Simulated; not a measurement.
Input file:

```yaml
crystal:
  periodic: [false, false, false]
  atoms:
    - {symbol: Ga, position_ang: [0.000000, 0.006706, 0.249075]}
    - {symbol: Be, position_ang: [0.000000, -0.170851, -1.791666]}
    - {symbol: H, position_ang: [0.000000, 1.063704, -1.209846]}
basis:
  gaussian: {orbitals: cc-pVDZ}
correlation: {method: fci, electrons: outside_noble_gas}
```

```sh
$ dft run in.yaml --threads 1 --pin off --events-out ev --progress --plain --max-ram 2393MiB
```

Output:

```
888 factors; integrals over basis functions are off by at most 2.2e-7 eV
mean field evaluation 1: about -52743.6507 eV, gradient 7.6e0 eV
mean field evaluation 2: about -52743.6853 eV, gradient 7.7e0 eV
mean field evaluation 4: about -52744.2499 eV, gradient 1.3e0 eV
mean field evaluation 8: about -52744.2860 eV, gradient 7.9e-2 eV
mean field evaluation 16: about -52744.2862 eV, gradient 1.5e-6 eV
mean field -52744.28617451 eV, -1938.3167655520 hartree, gradient 1.5e-6 eV, S^2 0.000000; 0 other end points of the search recorded, 0 dependent functions left out; unrestricted orbitals would lower it
15 core orbitals not correlated: weight in the atoms' cores, before any rotation towards them, 0.999 or more for the frozen orbitals, at most 0.002 for the correlated occupied ones
reference -52744.28617451 eV, -1938.3167655520 hartree; 3, 3 occupied and 28, 28 virtual orbitals, 888 factors
state -52747.94396753 eV, -1938.4511869660 hartree
Total energy: -52747.94396753 eV, -1938.4511869660 hartree
```

Natural occupations: 1.9520 1.8992 1.7506 0.1678 0.0720 0.0469 0.0281 0.0203 0.0144 0.0095 0.0071 0.0055 0.0048 0.0042 0.0037 0.0028 0.0027 0.0016 0.0016 0.0012 0.0008 0.0007 0.0005 0.0005.

Ran on 1 thread of Arm Neoverse V2, shared host: 52 s wall, 0.95 GiB peak host memory.
